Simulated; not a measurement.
# C4H7: vertical energies of changing the electron count, by script

A script is to give vertical energies of changing the electron count; the system is C4H7. SMILES: [CH2]CC=C.

Program: the Python package of the program. Level of theory: B3LYP/def2-SVPD. These are calculated values, not measurements.

## (1) The system

Bond lengths: C1–C2 1.523 Å, C2–C3 1.502 Å, C3–C4 1.336 Å, C1–H5 1.111 Å, C1–H6 1.110 Å, C2–H7 1.112 Å, C2–H8 1.111 Å, C3–H9 1.086 Å, C4–H10 1.086 Å, C4–H11 1.085 Å. Angles (14 of 15 angles, heavy atoms first): C1–C2–C3 110.9°, C2–C3–C4 121.8°, C1–C2–H7 110.1°, C1–C2–H8 108.5°, C3–C2–H7 110.2°, C3–C2–H8 108.8°, C2–C1–H5 110.7°, C2–C1–H6 109.9°, C2–C3–H9 119.0°, C4–C3–H9 119.1°, C3–C4–H10 121.0°, C3–C4–H11 120.0°, H7–C2–H8 108.2°, H5–C1–H6 108.9°.

No structure file is read: the coordinates are typed or built in the script.

## (2) The code

File c4h7_ip.py:

```python
# -*- coding: utf-8 -*-
"""Vertical ionisation energy and electron affinity of C4H7."""

import dft as az
from ase import Atoms

BASIS_SET = "def2-SVPD"
FUNCTIONAL = "b3lyp"


def single_point(molecule, charge=0, unpaired=0):
    calc = (
        molecule.calculation()
        .basis(gaussian=BASIS_SET)
        .functional(FUNCTIONAL)
        .accuracy("medium")
    )
    if charge:
        calc = calc.charge(charge)
    if unpaired:
        calc = calc.spin("collinear", total=unpaired)
    return calc.run(threads=1, pin="off").report["free_energy_ev"]

atoms = Atoms(["C", "C", "C", "C", "H", "H", "H", "H", "H", "H", "H"], positions=[
    (-1.2966, 0.8657, 0.4388),
    (-0.7225, -0.2126, -0.4705),
    (0.4812, -0.8565, 0.1566),
    (1.6456, -0.2106, 0.2703),
    (-0.5783, 1.7051, 0.554),
    (-2.2431, 1.2574, 0.0103),
    (-0.4542, 0.2232, -1.4573),
    (-1.5004, -0.9887, -0.6329),
    (0.4119, -1.8859, 0.496),
    (1.7547, 0.8116, -0.0792),
    (2.5016, -0.7087, 0.7139),
])
molecule = az.Crystal.molecule_from_ase(atoms)

# delta-SCF style differences, no relaxation
parent = single_point(molecule, 0, 1)
cation = single_point(molecule, 1, 0)
print(f"E(N)   = {parent:.5f} eV")
print(f"E(N-1) = {cation:.5f} eV  (0 unpaired)")
print(f"vertical ionisation energy {cation - parent:.3f} eV")
anion = single_point(molecule, -1, 0)
print(f"E(N+1) = {anion:.5f} eV  (0 unpaired)")
print(f"vertical electron affinity {parent - anion:.3f} eV" + ("" if anion < parent else " (unbound in this basis)"))
print(f"fundamental gap IP - EA = {cation + anion - 2 * parent:.3f} eV")
```

## (3) Running it

Run with:

```bash
python c4h7_ip.py
```

What it wrote:

```text
E(N)   = -4256.68156 eV
E(N-1) = -4247.35831 eV  (0 unpaired)
vertical ionisation energy 9.323 eV
E(N+1) = -4256.77562 eV  (0 unpaired)
vertical electron affinity 0.094 eV
fundamental gap IP - EA = 9.229 eV
```

Run time: 14 s. Hardware: 1 thread of Arm Neoverse V2, shared host; peak memory 0.37 GiB.

Lines on the test bed's own set-up are left out of the output.

A comment line of the script is reworded here; the code is as run.

## (4) The runs side by side

The 3 runs, in the order started:

```
run           system  unpaired or total moment  energy (eV)  <S²>  SCF cycles  CPU time (s)
  1             C4H7                         1   -4256.6816  0.75          19           5.7
  2  C4H7, charge +1                   not set   -4247.3583  0.00          30             5
  3  C4H7, charge -1                   not set   -4256.7756  0.00          19           2.9
```

Totals carry meaning only in balanced differences at one level of theory.

## (5) Outcome

```
                  quantity     value
vertical ionisation energy  9.323 eV
vertical electron affinity  0.094 eV
             runs compared         3
```

The ionisation energy is a difference of two total energies at the neutral geometry. The anion lies below the neutral molecule at this geometry. At this unrelaxed geometry removing an electron costs 9.32 eV and adding one releases 0.09 eV. What to keep in mind:
- The geometry is a force-field or estimated start, not a minimum of this method, and the basis set is short of its limit. All parts are taken at fixed geometry, without zero-point energy. At an unrelaxed start these energies can be a whole eV from those at the minimum, and a small affinity can change sign.
- The species is open-shell (spin multiplicity 2).
- b3lyp holds the VWN-RPA fit, as in Gaussian; the form of ORCA and Turbomole is b3lyp5.
- Only the spin states typed were run; another state of an ion can lie lower, by up to an eV or two.
